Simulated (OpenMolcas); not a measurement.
# SiO2 (silicon dioxide molecule): levels of theory compared

We compute a comparison of 6 runs (HF/STO-3G, UHF/STO-3G, B3LYP/STO-3G, M06-2X/STO-3G, SVWN5/STO-3G, r2SCAN/STO-3G) of SiO2 (silicon dioxide molecule). 

The results are computed with OpenMolcas 26.06.

1 further run of the same task is left out (for a known fault of the program).

## Step 1: The structure to begin with

The species is SiO2 (3 atoms), meant as a singlet with charge 0. As SMILES, `O=[Si]=O`. One bond was lengthened or shortened from a relaxed shape.

Bond lengths: O1–Si2 1.864 Å, Si2–O3 1.491 Å. Angles: O1–Si2–O3 179.9°.

## Step 2: A single-point energy at HF/STO-3G (run 1)

run.inp

```
* O2Si Hartree-Fock

&GATEWAY
  BASLIB=$CurrDir
  COORD
  3
  bohr
  O      1.63315801     2.87525609     1.21362369
  Si    -0.00137950     0.00083148    -0.00030236
  O     -1.30487479    -2.30119509    -0.97052554
  BASIS=STO-3G
  GROUP=NoSym

&SEWARD

&SCF
  THRESHOLDS=1e-10 1e-07 1e-07 1e-05
  PRORBITALS=1 1
```

The basis set STO-3G is read from a file made from the Basis Set Exchange's data (not shown).

The run is started by

```console
export MOLCAS_MEM=1860
pymolcas run.inp > run.log
```

The log of the run:

```text
--- Start Module: gateway ---
[...]
--- Stop Module: gateway /rc=_RC_ALL_IS_WELL_ ---
--- Start Module: seward ---
[...]
      Basis functions           19
--- Stop Module: seward /rc=_RC_ALL_IS_WELL_ ---
--- Start Module: scf ---
[...]
       Convergence after  19 Iterations
[...]
::    Total SCF energy                               -433.1091137259
[...]
      Total spin, S                                     0.0000000000
[...]
      Total electronic charge=   30.000000
      Total            charge=   -0.000000
[...]
      Dipole Moment (debye):
      Origin of the operator (angstrom)=    0.0460    0.0812    0.0342
                   X= -1.7765E-01               Y= -3.0494E-01               Z= -1.3029E-01           Total=  3.7619E-01
      Quadrupole Moment (debye*angstrom):
[...]
--- Stop Module: scf /rc=_RC_ALL_IS_WELL_ ---
[...]
```

Run time: 2 s. Hardware: 1 thread of Intel Xeon Platinum 8488C (Sapphire Rapids), shared host; peak memory 0.37 GiB.

## Step 3: The energy at UHF/STO-3G (run 2)

Changes to run.inp since step 2:

```diff
@@ -1,3 +1 @@
-* O2Si Hartree-Fock
-
 &GATEWAY
@@ -16,3 +14,5 @@
 &SCF
+  UHF
   THRESHOLDS=1e-10 1e-07 1e-07 1e-05
+  SCRAMBLE=0.25
   PRORBITALS=1 1
```

The basis set STO-3G is read from a file made from the Basis Set Exchange's data (not shown).

The run is started by

```console
export MOLCAS_MEM=1860
pymolcas run.inp > run.log
```

The log of the run:

```text
--- Start Module: gateway ---
[...]
--- Stop Module: gateway /rc=_RC_ALL_IS_WELL_ ---
--- Start Module: seward ---
[...]
      Basis functions           19
--- Stop Module: seward /rc=_RC_ALL_IS_WELL_ ---
--- Start Module: scf ---
[...]
       Convergence after 117 Iterations
[...]
::    Total SCF energy                               -433.1184483362
[...]
      Total spin, S                                     0.4302360399
[...]
      Total electronic charge=   30.000000
      Total            charge=   -0.000000
[...]
      Dipole Moment (debye):
      Origin of the operator (angstrom)=    0.0460    0.0812    0.0342
                   X=  1.4294E-01               Y=  2.5189E-01               Z=  1.0564E-01           Total=  3.0829E-01
      Quadrupole Moment (debye*angstrom):
[...]
--- Stop Module: scf /rc=_RC_ALL_IS_WELL_ ---
[...]
```

It took 4.5 s on 1 thread of Intel Xeon Platinum 8488C (Sapphire Rapids), shared host; peak memory 0.37 GiB.

Runs 3 to 5 aren't shown in full; the table further down has their settings and results.

## Step 4: The energy at r2SCAN/STO-3G (run 6)

run.input

```
&GATEWAY
 BasLib
 $CurrDir
 Coord
 3
 bohr
 O      1.63315801     2.87525609     1.21362369
 Si    -0.00137950     0.00083148    -0.00030236
 O     -1.30487479    -2.30119509    -0.97052554
 Basis
 STO-3G
 Group
 NoSym

&SEWARD
 GridInput
 Grid=UltraFine
 End of Grid

&SCF
 KSDFT
 2
 1.0 MGGA_X_R2SCAN
 1.0 MGGA_C_R2SCAN
 Thresholds
 1e-10 1e-07 1e-07 1e-05
 PrOrbitals
 1 1
```

The basis set STO-3G is read from a file made from the Basis Set Exchange's data (not shown).

The run is started by

```console
export MOLCAS_MEM=1860
pymolcas run.input > run.log
```

The log of the run:

```text
--- Start Module: gateway ---
[...]
--- Stop Module: gateway /rc=_RC_ALL_IS_WELL_ ---
--- Start Module: seward ---
[...]
      Basis functions           19
--- Stop Module: seward /rc=_RC_ALL_IS_WELL_ ---
--- Start Module: scf ---
[...]
       Convergence after  18 Iterations
[...]
::    Total KS-DFT energy                            -434.2991236183
[...]
      Total spin, S                                     0.0000000000
[...]
      Total electronic charge=   30.000000
      Total            charge=   -0.000000
[...]
      Dipole Moment (debye):
      Origin of the operator (angstrom)=    0.0460    0.0812    0.0342
                   X= -2.3786E-01               Y= -4.1369E-01               Z= -1.7564E-01           Total=  5.0849E-01
      Quadrupole Moment (debye*angstrom):
[...]
--- Stop Module: scf /rc=_RC_ALL_IS_WELL_ ---
[...]
```

Run time: 5.1 s. Hardware: 1 thread of Intel Xeon Platinum 8488C (Sapphire Rapids), shared host; peak memory 0.37 GiB.

## Step 5: All runs side by side

| run | level | scramble | integration grid | energy (Eh) | dipole moment (D) | HOMO energy (eV) | LUMO energy (eV) | wall time |
| --- | --- | --- | --- | --- | --- | --- | --- | --- |
| 1 | HF/STO-3G | – | – | -433.109114 | 0.38 | -7.92 | 7.04 | 2 s |
| 2 | UHF/STO-3G | 0.25 | – | -433.118448 | 0.31 | -7.23 | 7.36 | 4.5 s |
| 3 | B3LYP/STO-3G | – | UltraFine | -434.343928 | 0.52 | -2.84 | 1.58 | 4.2 s |
| 4 | M06-2X/STO-3G | – | UltraFine | -434.336898 | 0.63 | -4.55 | 3.33 | 4.5 s |
| 5 | SVWN5/STO-3G | – | UltraFine | -432.111992 | 0.44 | -1.69 | 0.33 | 4.2 s |
| 6 | r2SCAN/STO-3G | – | UltraFine | -434.299124 | 0.51 | -1.96 | 0.70 | 5.1 s |

## Step 6: Outcome

```
            quantity          value
 run 6: total energy  -434.29912 Eh
run 6: dipole moment         0.51 D
  run 6: HOMO energy       -1.96 eV
  run 6: LUMO energy        0.70 eV
run 6: HOMO–LUMO gap        2.66 eV
```

What this shows: The dipole moment (its size) runs from 0.31 D (UHF/STO-3G) to 0.63 D (M06-2X/STO-3G). The two dipoles point in opposite directions. The HOMO–LUMO gap runs from 2.02 eV (SVWN5/STO-3G) to 14.96 eV (HF/STO-3G). Exact exchange widens orbital gaps. Totals of different functionals can't be ranked against each other. In runs 1, 2, 3, 4, 5, 6 the basis is minimal, so the values are rough. Spin contamination of the reference: run 2 ⟨S²⟩ = 0.62. Where it is this large, the reference is a mixture of spin states, and values that rest on it are in doubt. All runs together took 25 s, the longest 5.1 s.
